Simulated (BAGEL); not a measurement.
**LiO (SMILES [Li][O]): CASPT2(7,8)/6-31G(d) (density fitting with qzvpp-jkfit, spherical functions)**

What is the energy change on altering one bond length of LiO at CASPT2(7,8)/6-31G* (density fitting with qzvpp-jkfit, spherical functions)? 

The results are computed with BAGEL 1.2.2.

3 further runs of the same task are left out: 3 that didn't finish.

## 1. Starting point

LiO has 2 atoms, charge 0, and is taken as a doublet. SMILES: `[Li][O]`. Geometry: relaxed at PBE0-D4/def2-TZVP.

Bond lengths: Li1–O2 1.681 Å.

## 2. A single-point energy at CASPT2(7,8)/6-31G(d) (density fitting with qzvpp-jkfit, spherical functions)

File input.json:

```json
{ "bagel": [

{
  "title": "molecule",
  "basis": "6-31gs.json",
  "df_basis": "qzvpp-jkfit",
  "angstrom": true,
  "geometry": [
    { "atom": "Li", "xyz": [    0.000000,    0.000000,   -0.057440 ] },
    { "atom": "O", "xyz": [    0.000000,    0.000000,    1.623240 ] }
  ]
},
{ "title": "hf", "charge": 1 },
{ "title": "casscf", "nstate": 1, "nact": 8, "nclosed": 2, "charge": 0, "nspin": 1, "maxiter": 200, "natocc": true },
{ "title": "print", "file": "orbitals.molden", "orbitals": true },
{ "title": "smith", "method": "caspt2", "ms": true, "xms": true, "sssr": true, "shift": 0.0, "ncore": 1 }

]}
```

The basis set 6-31G* is read from a file made from the Basis Set Exchange's data (not shown).

The run is started by

```console
$ BAGEL_NUM_THREADS=1 BAGEL input.json > input.out
```

Standard output:

```text
* using 1 threads per process

  ===============================================================
  ===============================================================

  *** Geometry ***

  { "atom" : "Li", "xyz" : [      0.000000,      0.000000,     -0.108546 ] },
  { "atom" : "O", "xyz" : [      0.000000,      0.000000,      3.067479 ] },

  Number of auxiliary basis functions:      128

  Since a DF basis is specified, we compute 2- and 3-index integrals:
    o Being stored without compression. Storage requirement is 0.001 GB

  Number of basis functions:       28
  Number of electrons      :       11

    * METHOD: MOLECULE                             0.01

  *** RHF ***

  === Nuclear Repulsion ===
     7.5566158079

      * DIIS with orbital gradients will be used.

  === RHF iteration (6-31gs.json) ===
      0        -81.88819187          0.00625567           0.00
      1        -81.89172469          0.00123211           0.00
      2        -81.89190447          0.00019236           0.00
      3        -81.89190756          0.00003656           0.00
      4        -81.89190769          0.00000516           0.00
      5        -81.89190770          0.00000127           0.00
      6        -81.89190770          0.00000010           0.00
      7        -81.89190770          0.00000002           0.00
      8        -81.89190770          0.00000000           0.00
    * SCF iteration converged.

    * Permanent dipole moment:
           (   -0.000000,     0.000000,     2.109097) a.u.

    * METHOD: HF                                   0.03

  ---------------------------
      CASSCF calculation
  ---------------------------

    * nstate   :      1
    * nclosed  :      2
    * nact     :      8
    * nvirt    :     18
  === CASSCF iteration (6-31gs.json) ===

    * Using the second-order algorithm

      0  0       -82.24777797     3.44e-02      0.02

      1  0       -82.30189071     7.23e-03      0.03

      2  0       -82.35036492     4.60e-03      0.03

      3  0       -82.36827005     2.67e-03      0.03

      4  0       -82.37141874     1.92e-03      0.03

      5  0       -82.37181852     7.81e-04      0.03

      6  0       -82.37186289     2.78e-04      0.03

      7  0       -82.37186800     1.02e-04      0.03

      8  0       -82.37186867     3.91e-05      0.03

      9  0       -82.37186876     1.54e-05      0.03

     10  0       -82.37186878     6.18e-06      0.03

     11  0       -82.37186878     2.50e-06      0.03

     12  0       -82.37186878     1.01e-06      0.03

     13  0       -82.37186878     4.12e-07      0.03

     14  0       -82.37186878     1.68e-07      0.03

     15  0       -82.37186878     6.82e-08      0.03

     16  0       -82.37186878     2.78e-08      0.03

     17  0       -82.37186878     1.14e-08      0.03

     18  0       -82.37186878     4.64e-09      0.03

    * Second-order optimization converged. *

     guess   0:   closed 111.....             open ...1....

  === FCI iteration ===

      0  0       -82.26895930     8.80e-03      0.00
      1  0       -82.36448094     2.77e-03      0.00
      2  0       -82.37124808     7.90e-04      0.00
      3  0       -82.37181601     2.10e-04      0.00
      4  0       -82.37186540     6.13e-05      0.00
      5  0       -82.37186863     1.17e-05      0.00
      6  0       -82.37186877     2.52e-06      0.00
      7  0       -82.37186878     5.96e-07      0.00
      8  0       -82.37186878     9.21e-08      0.00
      9  0       -82.37186878     1.56e-08      0.00
     10  0       -82.37186878     3.30e-09      0.00
     11  0       -82.37186878     4.84e-10      0.00
     12  0 *     -82.37186878     8.37e-11      0.00

     * ci vector, state   0, <S^2> = 0.7500
       222a....    -0.9813809645
       22.a2...    -0.0706723381
       2.2a.2..    -0.0624244630

    * METHOD: CASSCF                               0.56

    * METHOD: PRINT                                0.00

  === SMITH program ===

    * freezing 1 orbital

    * Approximate memory requirement for SMITH calulation per MPI process:
      o Storage requirement for T-amplitude, lambda, and residual is 0.00 GB
      o Storage requirement for MO integrals is 0.00 GB
    * Calculating and saving rdm4f

    * Zeroth order energy : state  0       -3.7765473521

    * CASPT2 iteration is performed using redundant basis

      ---- iteration ----

        0    -0.06001765     0.00447230      0.11
        1    -0.06036475     0.00107349      0.12
        2    -0.06039754     0.00025788      0.11
        3    -0.06040024     0.00007278      0.12
        4    -0.06040042     0.00001609      0.11
        5    -0.06040043     0.00000559      0.11
        6    -0.06040043     0.00000109      0.11
        7    -0.06040044     0.00000037      0.11

      -------------------

    * CASPT2 energy : state  0      -82.4322692149
        reference weight              0.9849283498

    * METHOD: SMITH                                1.80

  ===============================================================
```

Run time: 2.6 s. Hardware: 1 thread of Arm Neoverse V2, shared host; peak memory 0.23 GiB.

## 3. The distorted shape

File input.json:

```json
{ "bagel": [

{
  "title": "molecule",
  "basis": "6-31gs.json",
  "df_basis": "qzvpp-jkfit",
  "angstrom": "true",
  "geometry": [
    { "atom": "Li", "xyz": [    0.000000,    0.000000,   -1.401960 ] },
    { "atom": "O", "xyz": [    0.000000,    0.000000,    1.623240 ] }
  ]
},
{
  "title": "hf",
  "charge": 1
},
{
  "title": "casscf",
  "nstate": 1,
  "nact": 8,
  "nclosed": 2,
  "nspin": 1,
  "maxiter": 200,
  "natocc": "true"
},
{
  "title": "print",
  "file": "orbitals.molden",
  "orbitals": "true"
},
{
  "title": "smith",
  "method": "caspt2",
  "ms": "true",
  "xms": "true",
  "sssr": "true",
  "shift": 0.0,
  "ncore": 1
}

]}
```

The basis set 6-31G* is read from a file made from the Basis Set Exchange's data (not shown).

The run is started by

```console
$ BAGEL_NUM_THREADS=1 BAGEL input.json > input.out
```

Standard output:

```text
* using 1 threads per process

  ===============================================================
  ===============================================================

  *** Geometry ***

  { "atom" : "Li", "xyz" : [      0.000000,      0.000000,     -2.649320 ] },
  { "atom" : "O", "xyz" : [      0.000000,      0.000000,      3.067479 ] },

  Number of auxiliary basis functions:      128

  Since a DF basis is specified, we compute 2- and 3-index integrals:
    o Being stored without compression. Storage requirement is 0.001 GB

  Number of basis functions:       28
  Number of electrons      :       11

    * METHOD: MOLECULE                             0.01

  *** RHF ***

  === Nuclear Repulsion ===
     4.1981531985

      * DIIS with orbital gradients will be used.

  === RHF iteration (6-31gs.json) ===
      0        -81.89666358          0.00531089           0.00
      1        -81.90020883          0.00111409           0.00
      2        -81.90040866          0.00021850           0.00
      3        -81.90041445          0.00003756           0.00
      4        -81.90041465          0.00000677           0.00
      5        -81.90041465          0.00000146           0.00
      6        -81.90041465          0.00000009           0.00
      7        -81.90041465          0.00000001           0.00
      8        -81.90041465          0.00000000           0.00
    * SCF iteration converged.

    * Permanent dipole moment:
           (   -0.000000,     0.000000,     4.002621) a.u.

    * METHOD: HF                                   0.03

  ---------------------------
      CASSCF calculation
  ---------------------------

    * nstate   :      1
    * nclosed  :      2
    * nact     :      8
    * nvirt    :     18
  === CASSCF iteration (6-31gs.json) ===

    * Using the second-order algorithm

      0  0       -82.17194526     4.18e-02      0.04

      1  0       -82.22539043     3.64e-03      0.05

      2  0       -82.24133098     3.67e-03      0.04

      3  0       -82.25768453     3.02e-03      0.04

      4  0       -82.26896582     3.20e-03      0.04

      5  0       -82.27356094     2.85e-03      0.03

      6  0       -82.27512825     1.87e-03      0.03

      7  0       -82.27566406     1.35e-03      0.03

      8  0       -82.27594172     1.15e-03      0.04

      9  0       -82.27614422     1.03e-03      0.04

     10  0       -82.27630934     9.46e-04      0.04

     11  0       -82.27644787     8.68e-04      0.04

     12  0       -82.27656420     7.94e-04      0.04

     13  0       -82.27666102     7.22e-04      0.04

     14  0       -82.27674056     6.53e-04      0.04

     15  0       -82.27680497     5.87e-04      0.04

     16  0       -82.27685634     5.23e-04      0.03

     17  0       -82.27689670     4.63e-04      0.04

     18  0       -82.27692797     4.08e-04      0.03

     19  0       -82.27695188     3.56e-04      0.03

     20  0       -82.27696994     3.09e-04      0.03

     21  0       -82.27698343     2.67e-04      0.03

     22  0       -82.27699340     2.30e-04      0.03

     23  0       -82.27700072     1.97e-04      0.04

     24  0       -82.27700604     1.68e-04      0.03

     25  0       -82.27700989     1.43e-04      0.04

     26  0       -82.27701266     1.21e-04      0.03

     27  0       -82.27701464     1.02e-04      0.04

     28  0       -82.27701605     8.64e-05      0.03

     29  0       -82.27701705     7.28e-05      0.03

     30  0       -82.27701776     6.13e-05      0.04

     31  0       -82.27701826     5.15e-05      0.03

     32  0       -82.27701861     4.32e-05      0.04

     33  0       -82.27701886     3.63e-05      0.03

     34  0       -82.27701904     3.04e-05      0.03

     35  0       -82.27701916     2.54e-05      0.04

     36  0       -82.27701924     2.13e-05      0.03

     37  0       -82.27701930     1.78e-05      0.04

     38  0       -82.27701934     1.49e-05      0.03

     39  0       -82.27701937     1.25e-05      0.04

     40  0       -82.27701939     1.04e-05      0.03

     41  0       -82.27701941     8.71e-06      0.03

     42  0       -82.27701942     7.28e-06      0.03

     43  0       -82.27701943     6.08e-06      0.03

     44  0       -82.27701943     5.08e-06      0.03

     45  0       -82.27701943     4.24e-06      0.03

     46  0       -82.27701944     3.54e-06      0.04

     47  0       -82.27701944     2.96e-06      0.04

     48  0       -82.27701944     2.47e-06      0.04

     49  0       -82.27701944     2.06e-06      0.03

     50  0       -82.27701944     1.72e-06      0.04

     51  0       -82.27701944     1.44e-06      0.04

     52  0       -82.27701944     1.20e-06      0.04

     53  0       -82.27701944     1.00e-06      0.03

     54  0       -82.27701944     8.37e-07      0.03

     55  0       -82.27701944     6.99e-07      0.03

     56  0       -82.27701944     5.83e-07      0.03

     57  0       -82.27701944     4.87e-07      0.03

     58  0       -82.27701944     4.07e-07      0.03

     59  0       -82.27701944     3.39e-07      0.03

     60  0       -82.27701944     2.83e-07      0.03

     61  0       -82.27701944     2.37e-07      0.03

     62  0       -82.27701944     1.97e-07      0.03

     63  0       -82.27701944     1.65e-07      0.03

     64  0       -82.27701944     1.38e-07      0.03

     65  0       -82.27701944     1.15e-07      0.03

     66  0       -82.27701944     9.59e-08      0.03

     67  0       -82.27701944     8.00e-08      0.03

     68  0       -82.27701944     6.68e-08      0.03

     69  0       -82.27701944     5.58e-08      0.03

     70  0       -82.27701944     4.66e-08      0.03

     71  0       -82.27701944     3.89e-08      0.03

     72  0       -82.27701944     3.24e-08      0.03

     73  0       -82.27701944     2.71e-08      0.03

     74  0       -82.27701944     2.26e-08      0.03

     75  0       -82.27701944     1.89e-08      0.03

     76  0       -82.27701944     1.58e-08      0.03

     77  0       -82.27701944     1.32e-08      0.03

     78  0       -82.27701944     1.10e-08      0.03

     79  0       -82.27701944     9.19e-09      0.03

    * Second-order optimization converged. *

     guess   0:   closed 111.....             open ...1....

  === FCI iteration ===

      0  0       -82.16206396     8.63e-03      0.00
      1  0       -82.26546342     3.13e-03      0.00
      2  0       -82.27541132     1.08e-03      0.00
      3  0       -82.27683490     3.38e-04      0.00
      4  0       -82.27700178     1.26e-04      0.00
      5  0       -82.27701831     2.93e-05      0.00
      6  0       -82.27701937     8.38e-06      0.00
      7  0       -82.27701944     1.87e-06      0.00
      8  0       -82.27701944     3.27e-07      0.00
      9  0       -82.27701944     7.06e-08      0.00
     10  0       -82.27701944     1.78e-08      0.00
     11  0       -82.27701944     3.40e-09      0.00
     12  0       -82.27701944     8.75e-10      0.00
     13  0       -82.27701944     2.05e-10      0.00
     14  0 *     -82.27701944     4.50e-11      0.00

     * ci vector, state   0, <S^2> = 0.7500
       222a....     0.9699543334
       22.a2...     0.1492363457
       22aba...    -0.0660752478
       2.2a.2..     0.0576409240
       2baaba..     0.0501332738
       2abaab..     0.0500335608

    * METHOD: CASSCF                               2.81

    * METHOD: PRINT                                0.00

  === SMITH program ===

    * freezing 1 orbital

    * Approximate memory requirement for SMITH calulation per MPI process:
      o Storage requirement for T-amplitude, lambda, and residual is 0.00 GB
      o Storage requirement for MO integrals is 0.00 GB
    * Calculating and saving rdm4f

    * Zeroth order energy : state  0       -3.2656843596

    * CASPT2 iteration is performed using redundant basis

      ---- iteration ----

        0    -0.06282814     0.00521614      0.13
        1    -0.06346362     0.00153576      0.13
        2    -0.06357163     0.00047031      0.13
        3    -0.06359034     0.00021671      0.13
        4    -0.06359477     0.00008092      0.13
        5    -0.06359581     0.00004304      0.13
        6    -0.06359594     0.00001203      0.13
        7    -0.06359596     0.00000440      0.13
        8    -0.06359596     0.00000101      0.13
        9    -0.06359596     0.00000041      0.13

      -------------------

    * CASPT2 energy : state  0      -82.3406153990
        reference weight              0.9784792997

    * METHOD: SMITH                                2.29

  ===============================================================
```

Wall time 5.4 s (1 thread of Arm Neoverse V2, shared host); peak memory 0.23 GiB.

## 4. What came out

Level: CASPT2(7,8)/6-31G* (density fitting with qzvpp-jkfit, spherical functions), 1 core orbital frozen.

```
                                                          quantity         value
                                         first shape: total energy  -82.43227 Eh
                                     distorted shape: total energy  -82.34062 Eh
energy change with the Li1–O2 bond stretched from 1.681 to 3.025 Å      2.494 eV
```

What this shows: With the Li1–O2 bond stretched from 1.681 to 3.025 Å the energy rises by 2.49 eV (241 kJ/mol). The first shape isn't relaxed at this level, so the change isn't measured from a minimum.
